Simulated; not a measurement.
Reaction (substitution at a C–C bond): `CCCCC=O` + H–F → `CCCF` + `CC=O`

Gas-phase electronic energies from the program, PBE0-D4/def2-TZVP geometries. CCSD(T)/CBS is the MP2 limit (def2-TZVPP, def2-QZVPP) plus CCSD(T) − MP2 in def2-TZVPP, frozen cores. This one scheme is used for every species. DFT in def2-TZVPP. B3LYP here is the variant with VWN-RPA as its local correlation; programs differ in this. One conformer a species, not always the lowest.

CCSD(T)/CBS gives +9.8 kcal/mol.

Q: Another level gave +5.5 kcal/mol. Which?
A. ωB97M-V/def2-TZVPP
B. B2PLYP/def2-TZVPP
C. B3LYP/def2-TZVPP
D. CCSD/def2-TZVPP

A: B. B2PLYP 5.5, CCSD/def2-TZVPP 8.2, B3LYP 2.6, ωB97M-V 7.0 kcal/mol.

Largest T1 diagnostic among the species: 0.014.

The D4 term adds +3.1 kcal/mol with B3LYP and +1.8 kcal/mol with PBE0; it sums over pairs of atoms, weighted by their polarisabilities, and B3LYP, whose exchange is more repulsive, gets the larger term. In def2-TZVPP, CCSD(T) changes the Hartree–Fock value by +7.6 kcal/mol (the triples alone add +0.8 kcal/mol) and MP2 changes it by +10.0 kcal/mol.

CCSD(T)/CBS has its own doubt, a few kJ/mol and more with outer-core shells, so smaller differences from it don't rank the levels.

Wall times of runs on species here (2 to 11 atoms): CCSD(T)/def2-QZVPP single point, 0.75 s on 2 threads; PBE0-D4/def2-TZVP vibrational analysis (3 runs), 1.2 to 71 s each on 2 to 4 threads. They ran on Arm Neoverse V1 or Intel Xeon Platinum 8175M (where recorded). Some hosts were shared, and the program was a development build.
